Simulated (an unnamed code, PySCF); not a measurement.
System: C₅H₁₂O, charge 0, multiplicity 1. 
Structure (B3LYP-D3(BJ)/def2-TZVP (unnamed code) minimum search):
```
C
H 1 1.0948
H 1 1.0953 2 106.79
C 1 1.5209 2 108.32 3 116.25
H 4 1.0998 1 108.50 2 67.18
O 4 1.4329 5 109.04 1 -116.09
H 6 0.9628 4 108.58 5 -63.34
C 4 1.5223 5 109.00 6 -121.19
H 8 1.0917 4 110.28 5 -179.47
H 8 1.0920 9 108.63 4 -121.76
H 8 1.0932 9 108.24 10 -116.63
C 1 1.5262 2 109.63 3 -118.86
H 12 1.0914 1 108.95 2 -178.65
H 12 1.0953 13 106.40 1 -117.47
C 12 1.5258 13 110.01 14 -118.61
H 15 1.0916 12 111.44 13 58.50
H 15 1.0928 16 107.68 12 121.97
H 15 1.0932 16 107.72 17 115.70
```

PBE beside other levels, property by property. Correlated levels leave the core frozen unless marked. UHF or UKS for open shells. Spin-orbit coupling is left out. No relativistic terms. Basis-set limits of correlation are two-point, X^-3; Hartree-Fock from the larger set. The bracket is a focal-point correction in the basis named. Rows marked 298 K are enthalpies with B3LYP-D3(BJ) harmonic zero-point and thermal terms. Enthalpies of formation rest on the atoms' values in the G2/97 table (older ones for B and Si), with no core term in the frozen-core levels. Frequencies are from the unnamed code or PySCF. The coupled-cluster column (unnamed code) is a level with limits of its own: (a) RI-MP2/CBS(cc-pVTZ,cc-pVQZ)+[CCSD(T)-MP2]/cc-pVTZ; (b) CCSD(T)/CBS(cc-pVTZ,cc-pVQZ).

```tsv
property	r2SCAN-D4/def2-TZVPD (unnamed code + dftd4)	B3LYP-D3(BJ)/def2-TZVPD (unnamed code + dftd3)	RI-MP2/CBS(cc-pVTZ,cc-pVQZ) (unnamed code)	coupled cluster	measured
C-H bond dissociation enthalpy, 298 K, to [CH2][C@H](O)CCC + H atom (kcal/mol)	96.4	99.8	102.6	102.8 (a)	-
C-C bond dissociation enthalpy, 298 K, to [CH2]CC + C[CH]O (kcal/mol)	76.3	78.8	92.8	87.6 (a)	-
C-H bond dissociation enthalpy, 298 K, to [CH2]CC[C@H](C)O + H atom (kcal/mol)	95.5	99.0	101.6	102.0 (a)	-
C-H bond dissociation enthalpy, 298 K, to CCC[C](C)O + H atom (kcal/mol)	87.4	90.5	95.4	95.5 (a)	-
proton affinity at O, enthalpy at 298 K, to CCC[C@H](C)[OH2+] (kcal/mol)	193.4	193.9	189.9	191.9 (a)	-
C-H bond dissociation enthalpy, 298 K, to CC[CH][C@H](C)O + H atom (kcal/mol)	94.4	97.6	101.9	101.7 (a)	-
H-O bond dissociation enthalpy, 298 K, to CCC[C@H](C)[O] + H atom (kcal/mol)	98.2	100.4	112.3	107.2 (a)	-
enthalpy of formation at 298 K by atomisation (kcal/mol)	-73.4	-72.6	-91.5	-72.5 (b)	-74.3
```

Measured values: CRC Handbook, as tabulated in the package chemicals; they hold spin-orbit effects, and any other conformers, which all levels lack, and core correlation, which the frozen-core levels lack. This is an older compilation, not checked against later work.

Question: What does PBE/def2-TZVPD (unnamed code) give for each property, and on which side of the measured value, or else of coupled cluster, does it fall?

Answer: 
- C-H bond dissociation enthalpy, 298 K, to [CH2][C@H](O)CCC + H atom: PBE lies 5.4 kcal/mol below coupled cluster; PBE gives 97.4 kcal/mol.
- C-C bond dissociation enthalpy, 298 K, to [CH2]CC + C[CH]O: PBE lies 9.3 kcal/mol below coupled cluster; PBE gives 78.3 kcal/mol.
- C-H bond dissociation enthalpy, 298 K, to [CH2]CC[C@H](C)O + H atom: PBE lies 5.0 kcal/mol below coupled cluster; PBE gives 97.0 kcal/mol.
- C-H bond dissociation enthalpy, 298 K, to CCC[C](C)O + H atom: PBE lies 8.3 kcal/mol below coupled cluster; PBE gives 87.2 kcal/mol.
- proton affinity at O, enthalpy at 298 K, to CCC[C@H](C)[OH2+]: PBE agrees within rounding with coupled cluster; PBE gives 192.0 kcal/mol.
- C-H bond dissociation enthalpy, 298 K, to CC[CH][C@H](C)O + H atom: PBE lies 6.5 kcal/mol below coupled cluster; PBE gives 95.2 kcal/mol.
- H-O bond dissociation enthalpy, 298 K, to CCC[C@H](C)[O] + H atom: PBE lies 8.8 kcal/mol below coupled cluster; PBE gives 98.4 kcal/mol.
- enthalpy of formation at 298 K by atomisation: PBE lies 19.7 kcal/mol below the measured value; PBE gives -94.0 kcal/mol.
